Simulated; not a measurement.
We consider SnS (Pnma, No. 62), described by r²SCAN (plane waves, PAW).

Numerical settings: plane-wave cutoff 560 eV, 8×8×4 k mesh (along the axes of the cell as run), Fermi–Dirac smearing 0.01 eV, scalar-relativistic PAW data made under PBE.

Computed at the level's own relaxed cell.

Q: What does this level give for the smallest direct gap on the k points sampled, volume per atom and bulk modulus B0?

A: 
- smallest direct gap on the k points sampled = 1.52 eV
- volume per atom = 25.54 Å³/atom
- bulk modulus B0 = 22.5 GPa

Note: for a layered or molecular solid the relaxed cell lies over 5 % above the published volume, where the minimum can be shallow; the cell comes from a level without a dispersion term, which matters for the spacing of layers, chains or molecules; the relaxation could not lower the start's symmetry, so the cell can be a saddle point above a distorted one; the volume lies 5 % above that of the published cell; the bulk modulus comes from volumes at which shape and atoms were relaxed.

Spin–orbit coupling is not included.

The computed numbers hold no vibrational or temperature effects.

It cost about 60 core-minutes (a rough figure) of CPU time.
